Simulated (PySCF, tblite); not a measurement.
# CH2O2: protonation, NMR shifts, part 2 of 4

tblite 0.8.0 and PySCF 2.14.0. Atoms count from 0. The steps go on from the part before.

### Step 11. Single point (CH₃O₂+, OC=[OH+]): wB97X-D3(BJ)/def2-TZVP

Geometry: PBE0-D3(BJ)/def2-SVP.

What the job is given:

```
{"job": {"kind": "sp", "xc": "wB97X", "basis": "def2-TZVP", "d3": "d3bj", "grid": 2}, "charge": 1, "multiplicity": 1}
O     -0.167860    -0.091732     0.919983
C     -0.406762     0.401524    -0.220007
O      0.510876     0.924212    -0.900664
H     -1.410659     0.402076    -0.674721
H      1.397546     0.913893    -0.478499
H     -0.940703    -0.476674     1.378013
```

Standard output:

```text
coarse grid: 5120 points
cycle   1  E = -190.0685200153  dE =  9.700e-01  |g| = 7.347e-01  |ddm| = 1.700e+00
cycle   2  E = -190.0918713672  dE = -2.335e-02  |g| = 7.425e-01  |ddm| = 6.676e-01
cycle   3  E = -190.1804799939  dE = -8.861e-02  |g| = 6.102e-02  |ddm| = 3.004e-01
cycle   4  E = -190.1810948685  dE = -6.149e-04  |g| = 1.850e-02  |ddm| = 4.330e-02
cycle   5  E = -190.1811623461  dE = -6.748e-05  |g| = 6.045e-03  |ddm| = 1.522e-02
cycle   6  E = -190.1811687392  dE = -6.393e-06  |g| = 2.894e-03  |ddm| = 4.587e-03
final grid: 49744 points
cycle   7  E = -190.1809771887  dE = -2.575e-05  |g| = 5.039e-03  |ddm| = 1.614e-02
cycle   8  E = -190.1809761250  dE =  1.064e-06  |g| = 5.605e-03  |ddm| = 3.878e-03
cycle   9  E = -190.1809810112  dE = -4.886e-06  |g| = 3.395e-04  |ddm| = 2.232e-03
cycle  10  E = -190.1809810278  dE = -1.665e-08  |g| = 2.245e-04  |ddm| = 2.439e-04
cycle  11  E = -190.1809810363  dE = -8.465e-09  |g| = 2.512e-05  |ddm| = 9.777e-05
converged SCF energy = -190.1809810363
```

It took 1.6 s on 1 thread of Arm Neoverse V1, shared host.

### Step 12. Single point (CH₂O₂): wB97X-D3(BJ)/def2-TZVP in methanol

Geometry: PBE0-D3(BJ)/def2-SVP.

What the job is given:

```
{"job": {"kind": "sp", "xc": "wB97X", "basis": "def2-TZVP", "d3": "d3bj", "grid": 2, "solvent": "methanol"}, "charge": 0, "multiplicity": 1}
O     -0.691524     1.141339     0.009501
C     -0.410855    -0.021032    -0.009581
O      0.828073    -0.509771    -0.012286
H     -1.143506    -0.855245    -0.027594
H      1.433291     0.250159     0.004598
```

Standard output:

```text
final grid: 44368 points
cycle   1  E = -189.8932117067  dE = -8.998e-04  |g| = 3.106e-02  |ddm| = 1.009e-01
cycle   2  E = -189.8932200359  dE = -8.329e-06  |g| = 3.525e-02  |ddm| = 3.722e-02
cycle   3  E = -189.8934231842  dE = -2.031e-04  |g| = 4.056e-03  |ddm| = 1.645e-02
cycle   4  E = -189.8934296850  dE = -6.501e-06  |g| = 2.113e-03  |ddm| = 8.501e-03
cycle   5  E = -189.8934307438  dE = -1.059e-06  |g| = 5.242e-04  |ddm| = 2.464e-03
cycle   6  E = -189.8934308244  dE = -8.052e-08  |g| = 1.045e-04  |ddm| = 6.174e-04
cycle   7  E = -189.8934308324  dE = -7.993e-09  |g| = 1.764e-05  |ddm| = 2.502e-04
converged SCF energy = -189.8934308324
```

Run time: 1.3 s. Hardware: 1 thread of Arm Neoverse V1, shared host.

### Step 13. Single point (CH3O2+, OC=[OH+]): wB97X-D3(BJ)/def2-TZVP in methanol

Geometry: PBE0-D3(BJ)/def2-SVP.

What the job is given:

```
{"job": {"kind": "sp", "xc": "wB97X", "basis": "def2-TZVP", "d3": "d3bj", "grid": 2, "solvent": "methanol"}, "charge": 1, "multiplicity": 1}
O     -0.167860    -0.091732     0.919983
C     -0.406762     0.401524    -0.220007
O      0.510876     0.924212    -0.900664
H     -1.410659     0.402076    -0.674721
H      1.397546     0.913893    -0.478499
H     -0.940703    -0.476674     1.378013
```

Standard output:

```text
final grid: 49744 points
cycle   1  E = -190.2974391781  dE = -7.242e-04  |g| = 2.068e-02  |ddm| = 8.251e-02
cycle   2  E = -190.2974732566  dE = -3.408e-05  |g| = 1.976e-02  |ddm| = 2.266e-02
cycle   3  E = -190.2975345755  dE = -6.132e-05  |g| = 2.425e-03  |ddm| = 8.414e-03
cycle   4  E = -190.2975365823  dE = -2.007e-06  |g| = 1.055e-03  |ddm| = 3.747e-03
cycle   5  E = -190.2975368223  dE = -2.400e-07  |g| = 4.821e-04  |ddm| = 1.073e-03
cycle   6  E = -190.2975368670  dE = -4.470e-08  |g| = 5.231e-05  |ddm| = 3.181e-04
cycle   7  E = -190.2975368687  dE = -1.611e-09  |g| = 1.443e-05  |ddm| = 1.091e-04
converged SCF energy = -190.2975368687
```

Wall time 1.7 s (1 thread of Arm Neoverse V1, shared host).

### Step 14. Relaxing the molecule with GFN2-xTB

This step treats CH₃O₂+, `O=C[OH2+]`.

What the job is given:

```
{"job": {"kind": "relax", "xc": "GFN2-xTB", "basis": "xTB"}, "charge": 1, "multiplicity": 1}
O     -0.675300     1.135200     0.004200
C     -0.421600    -0.012400    -0.032600
O      0.845500    -0.517400    -0.009100
H     -1.146000    -0.840600    -0.048200
H      1.430100     0.246300     0.015900
H      1.000000    -1.483500     0.022200
```

Standard output:

```text
step      E/eV     max force
  0    -306.23148    3.468
  1    -306.36741    2.065
  2    -306.41047    3.153
  3    -306.47722    0.634
  4    -306.50334    0.574
  5    -306.52793    0.683
  6    -306.54355    0.568
  7    -306.55318    0.346
  8    -306.55724    0.162
  9    -306.55873    0.154
 10    -306.55960    0.093
 11    -306.56002    0.067
 12    -306.56030    0.066
 13    -306.56069    0.083
 14    -306.56153    0.130
 15    -306.56338    0.216
 16    -306.56525    0.240
 17    -306.56853    0.152
 18    -306.57054    0.115
 19    -306.57096    0.080
 20    -306.57138    0.073
 21    -306.57182    0.090
 22    -306.57287    0.109
 23    -306.57387    0.123
 24    -306.57481    0.118
 25    -306.57539    0.082
 26    -306.57575    0.059
 27    -306.57612    0.060
 28    -306.57650    0.059
 29    -306.57677    0.055
 30    -306.57701    0.056
 31    -306.57732    0.071
 32    -306.57770    0.086
 33    -306.57806    0.064
 34    -306.57834    0.061
 35    -306.57850    0.050
 36    -306.57858    0.028
 37    -306.57862    0.018
 38    -306.57864    0.004
```

Along the way: (not every step is listed)

```csv
step,energy from step 0 (eV),largest force (eV/Å)
0,0.0000,3.4678
1,-0.1359,2.0649
2,-0.1790,3.1531
3,-0.2457,0.6341
4,-0.2719,0.5737
5,-0.2965,0.6830
6,-0.3121,0.5676
7,-0.3217,0.3456
8,-0.3258,0.1616
10,-0.3281,0.0933
12,-0.3288,0.0665
14,-0.3301,0.1295
16,-0.3338,0.2398
18,-0.3391,0.1147
20,-0.3399,0.0727
22,-0.3414,0.1086
24,-0.3433,0.1180
26,-0.3443,0.0592
28,-0.3450,0.0593
30,-0.3455,0.0562
32,-0.3462,0.0856
33,-0.3466,0.0644
34,-0.3469,0.0607
35,-0.3470,0.0500
36,-0.3471,0.0281
37,-0.3471,0.0178
38,-0.3472,0.0041
```

Close pairs (by a distance rule), those that changed most:

```csv
bond,before (Å),after (Å),change (Å)
C1–O2,1.364,1.542,+0.178
O0–C1,1.176,1.146,-0.030
O2–H4,0.962,0.987,+0.025
C1–H3,1.100,1.090,-0.011
O2–H5,0.979,0.982,+0.003
```

The final coordinates are the input of the step that follows.

### Step 15. Vibrational analysis with GFN2-xTB

What the job is given:

```
{"job": {"kind": "ir", "xc": "GFN2-xTB", "basis": "xTB"}, "charge": 1, "multiplicity": 1}
O     -0.699121     1.144714     0.096320
C     -0.568497     0.013149    -0.026719
O      0.869976    -0.522677    -0.171270
H     -1.220900    -0.854460    -0.120723
H      1.567906     0.157677    -0.015196
H      1.083322    -1.410739     0.190104
```

Standard output:

```text
mode    cm-1     km/mol
  1     273.1     95.04
  2     444.2     58.31
  3     565.2    469.65
  4     597.7    253.44
  5     846.4     74.98
  6     910.0      5.87
  7    1173.6     12.37
  8    1321.5    190.22
  9    1979.6    338.86
 10    2980.0     11.55
 11    3190.2    193.18
 12    3247.2    219.92
ZPE 104.846  H(298)-E 117.945  G(298)-E 39.658 kJ/mol  S 262.58 J/(mol K)
```

Which atoms move in the most intense modes:

```csv
cm⁻¹,km/mol,atoms
273,95.0,"H5 68 %, H4 15 %"
565,469.6,"H4 36 %, C1 35 %, O2 14 %"
598,253.4,"H5 33 %, H4 26 %, C1 25 %, O2 13 %"
846,75.0,"H4 29 %, H5 26 %, O2 16 %, C1 15 %"
1322,190.2,"H4 46 %, H5 41 %"
1980,338.9,"C1 49 %, O0 45 %"
3190,193.2,H4 94 %
3247,219.9,H5 94 %
```

### Step 16. Geometry optimisation at PBE0-D3(BJ)/def2-SVP

This step treats CH₃O₂+, `O=C[OH2+]`.

The job, as its differences from that of step 15:

```diff
@@ -1,2 +1,2 @@
-{"job": {"kind": "ir", "xc": "GFN2-xTB", "basis": "xTB"}, "charge": 1, "multiplicity": 1}
+{"job": {"xc": "PBE0", "basis": "def2-SVP", "d3": "d3bj", "grid": 1, "kind": "geom"}, "charge": 1, "multiplicity": 1}
 O     -0.699121     1.144714     0.096320
```

Standard output:

```text
step   0  E = -189.67540785  max force = 0.009041
step   1  E = -189.67614540  max force = 0.003202
step   2  E = -189.67615923  max force = 0.004670
step   3  E = -189.67625779  max force = 0.001575
step   4  E = -189.67630933  max force = 0.001629
step   5  E = -189.67633900  max force = 0.000834
step   6  E = -189.67634140  max force = 0.000783
step   7  E = -189.67634408  max force = 0.000318
optimisation converged
```

It took 5.5 s on 1 thread of Arm Neoverse V1, shared host.

Step by step:

```csv
step,energy from step 0 (eV),largest force component (eV/Å)
0,0.0000,0.4649
1,-0.0201,0.1647
2,-0.0204,0.2401
3,-0.0231,0.0810
4,-0.0245,0.0838
5,-0.0253,0.0429
6,-0.0254,0.0403
7,-0.0255,0.0164
```

Close pairs (by a distance rule), those that changed most:

```csv
bond,before (Å),after (Å),change (Å)
C1–O2,1.542,1.580,+0.038
C1–H3,1.090,1.103,+0.013
O2–H4,0.987,0.981,-0.006
O2–H5,0.982,0.979,-0.003
O0–C1,1.146,1.145,-0.000
```

The end geometry stands in the next job.

```csv
at the end point,value
point group (found at 0.08 Å tolerance),C1
"rotational constants (GHz, main isotopes)","62.209, 10.159, 8.751"
```

### Step 17. Harmonic vibrations (CH3O2+, O=C[OH2+]): PBE0-D3(BJ)/def2-SVP

What the job is given:

```
{"job": {"xc": "PBE0", "basis": "def2-SVP", "d3": "d3bj", "grid": 2, "kind": "hessian"}, "charge": 1, "multiplicity": 1}
O     -0.757538     1.140292     0.152857
C     -0.607888     0.020377    -0.035511
O      0.887144    -0.487967    -0.087387
H     -1.228108    -0.870358    -0.229595
H      1.593134     0.148441     0.154062
H      1.149163    -1.427132    -0.001968
```

Standard output:

```text
coarse grid: 5120 points
cycle   1  E = -189.5045749700  dE =  7.802e-01  |g| = 7.891e-01  |ddm| = 2.379e+00
cycle   2  E = -188.9827929156  dE =  5.218e-01  |g| = 1.829e+00  |ddm| = 1.705e+00
cycle   3  E = -189.6317985696  dE = -6.490e-01  |g| = 2.046e-01  |ddm| = 1.237e+00
cycle   4  E = -189.6381597705  dE = -6.361e-03  |g| = 8.331e-02  |ddm| = 1.650e-01
cycle   5  E = -189.6394409147  dE = -1.281e-03  |g| = 5.466e-03  |ddm| = 5.082e-02
cycle   6  E = -189.6394467149  dE = -5.800e-06  |g| = 1.131e-03  |ddm| = 3.959e-03
final grid: 49744 points
cycle   7  E = -189.6763316545  dE = -4.190e-06  |g| = 1.051e-02  |ddm| = 1.526e-02
cycle   8  E = -189.6762675587  dE =  6.410e-05  |g| = 2.128e-02  |ddm| = 1.884e-02
cycle   9  E = -189.6763519006  dE = -8.434e-05  |g| = 1.999e-03  |ddm| = 1.322e-02
cycle  10  E = -189.6763526526  dE = -7.519e-07  |g| = 1.409e-04  |ddm| = 1.242e-03
cycle  11  E = -189.6763526563  dE = -3.756e-09  |g| = 4.402e-05  |ddm| = 1.415e-04
cycle  12  E = -189.6763526568  dE = -4.261e-10  |g| = 1.118e-05  |ddm| = 4.359e-05
cycle  13  E = -189.6763526568  dE = -2.927e-11  |g| = 1.406e-06  |ddm| = 9.923e-06
converged SCF energy = -189.6763526568

mode    cm-1
  1     215.8
  2     389.6
  3     409.0
  4     559.4
  5     925.8
  6     954.7
  7    1278.6
  8    1577.5
  9    2092.5
 10    3213.9
 11    3633.5
 12    3759.0
ZPE 113.701  H(298)-E 127.423  G(298)-E 47.807 kJ/mol  S 267.03 J/(mol K)
```

It took 15 s on 1 thread of Arm Neoverse V1, shared host; peak memory 0.77 GiB.

Zero-point energy 113.70 kJ/mol (xTB gave 104.85).

### Step 18. Single point (CH₃O₂+, O=C[OH2+]): wB97X-D3(BJ)/def2-TZVP

Geometry: PBE0-D3(BJ)/def2-SVP.

What the job is given:

```
{"job": {"kind": "sp", "xc": "wB97X", "basis": "def2-TZVP", "d3": "d3bj", "grid": 2}, "charge": 1, "multiplicity": 1}
O     -0.757538     1.140292     0.152857
C     -0.607888     0.020377    -0.035511
O      0.887144    -0.487967    -0.087387
H     -1.228108    -0.870358    -0.229595
H      1.593134     0.148441     0.154062
H      1.149163    -1.427132    -0.001968
```

Standard output:

```text
coarse grid: 5120 points
cycle   1  E = -189.9823104263  dE =  8.067e-01  |g| = 8.431e-01  |ddm| = 1.710e+00
cycle   2  E = -189.8495767845  dE =  1.327e-01  |g| = 1.308e+00  |ddm| = 9.512e-01
cycle   3  E = -190.1388048487  dE = -2.892e-01  |g| = 1.059e-01  |ddm| = 5.360e-01
cycle   4  E = -190.1402603296  dE = -1.455e-03  |g| = 5.821e-02  |ddm| = 6.710e-02
cycle   5  E = -190.1408412511  dE = -5.809e-04  |g| = 1.030e-02  |ddm| = 3.053e-02
cycle   6  E = -190.1408709986  dE = -2.975e-05  |g| = 2.702e-03  |ddm| = 8.631e-03
cycle   7  E = -190.1408762200  dE = -5.221e-06  |g| = 9.623e-04  |ddm| = 4.113e-03
final grid: 49744 points
cycle   8  E = -190.1424083563  dE = -2.899e-05  |g| = 5.196e-03  |ddm| = 1.501e-02
cycle   9  E = -190.1424057406  dE =  2.616e-06  |g| = 6.639e-03  |ddm| = 4.175e-03
cycle  10  E = -190.1424126261  dE = -6.885e-06  |g| = 5.959e-04  |ddm| = 2.652e-03
cycle  11  E = -190.1424126846  dE = -5.851e-08  |g| = 3.262e-04  |ddm| = 3.684e-04
cycle  12  E = -190.1424127060  dE = -2.137e-08  |g| = 5.789e-05  |ddm| = 1.801e-04
cycle  13  E = -190.1424127080  dE = -1.967e-09  |g| = 1.734e-05  |ddm| = 7.918e-05
converged SCF energy = -190.1424127080
```

Run time: 1.8 s. Hardware: 1 thread of Arm Neoverse V1, shared host.

### Step 19. Single point (CH3O2+, O=C[OH2+]): wB97X-D3(BJ)/def2-TZVP in methanol

Geometry: PBE0-D3(BJ)/def2-SVP.

What the job is given:

```
{"job": {"kind": "sp", "xc": "wB97X", "basis": "def2-TZVP", "d3": "d3bj", "grid": 2, "solvent": "methanol"}, "charge": 1, "multiplicity": 1}
O     -0.757538     1.140292     0.152857
C     -0.607888     0.020377    -0.035511
O      0.887144    -0.487967    -0.087387
H     -1.228108    -0.870358    -0.229595
H      1.593134     0.148441     0.154062
H      1.149163    -1.427132    -0.001968
```

Standard output:

```text
final grid: 49744 points
cycle   1  E = -190.2642941776  dE = -1.919e-03  |g| = 6.320e-02  |ddm| = 1.308e-01
cycle   2  E = -190.2639842660  dE =  3.099e-04  |g| = 7.992e-02  |ddm| = 6.137e-02
cycle   3  E = -190.2650228934  dE = -1.039e-03  |g| = 5.383e-03  |ddm| = 3.237e-02
cycle   4  E = -190.2650346618  dE = -1.177e-05  |g| = 1.420e-03  |ddm| = 1.096e-02
cycle   5  E = -190.2650350941  dE = -4.323e-07  |g| = 6.555e-04  |ddm| = 1.677e-03
cycle   6  E = -190.2650351704  dE = -7.625e-08  |g| = 7.667e-05  |ddm| = 3.977e-04
cycle   7  E = -190.2650351729  dE = -2.563e-09  |g| = 1.275e-05  |ddm| = 1.437e-04
converged SCF energy = -190.2650351729
```

Run time: 1.6 s. Hardware: 1 thread of Arm Neoverse V1, shared host.

### Step 20. Protonation: wB97X-D3(BJ)/def2-TZVP

This step combines the energies above: geometries from PBE0-D3(BJ)/def2-SVP, zero-point and thermal terms from PBE0-D3(BJ)/def2-SVP.

What the job is given:

```
{"job": {"kind": "pa", "geom": {"xc": "PBE0", "basis": "def2-SVP", "d3": "d3bj", "grid": 1}, "hess": 1, "level": {"xc": "wB97X", "basis": "def2-TZVP", "d3": "d3bj", "solvents": ["methanol"]}}, "charge": 0, "multiplicity": 1}
O     -0.691524     1.141339     0.009501
C     -0.410855    -0.021032    -0.009581
O      0.828073    -0.509771    -0.012286
H     -1.143506    -0.855245    -0.027594
H      1.433291     0.250159     0.004598
```

Output (the driver's rows laid out field by field):

```text
protonation site by site, wB97X-D3(BJ)/def2-TZVP // PBE0-D3(BJ)/def2-SVP

row 1
  formula                 CH3O2
  charge                  1
  multiplicity            1
  smiles                  OC=[OH+]
  kept                    yes
  pieces                  1
  point_group             Cs
  atom                    0
  element                 O
  electronic              781.98
  enthalpy                754.16
  free_energy             722.44
  solution                methanol 1001.44
  share_gas               1.0
  share_solution          methanol 1.0

row 2
  formula                 CH3O2
  charge                  1
  multiplicity            1
  smiles                  O=C[OH2+]
  kept                    yes
  pieces                  1
  point_group             C1
  atom                    2
  element                 O
  electronic              680.72
  enthalpy                660.59
  free_energy             633.8
  solution                methanol 928.73
  share_gas               2.958e-16
  share_solution          methanol 1.827e-13
```

Run time: 65 s. Hardware: 1 thread of Arm Neoverse V1, shared host.

Energy given off on adding a proton (kJ/mol, gas phase, 298 K for the thermal columns):

```csv
site,product,electronic,enthalpy,free energy
O0,OC=[OH+],782.0,754.2,722.4
O2,O=C[OH2+],680.7,660.6,633.8
```

Free energies in a continuum (kJ/mol, same sign; the bare proton is left unsolvated, so these are no solution acidities or basicities): methanol: O0 1001.4, O2 928.7.

(Continued in part 3 of 4.)
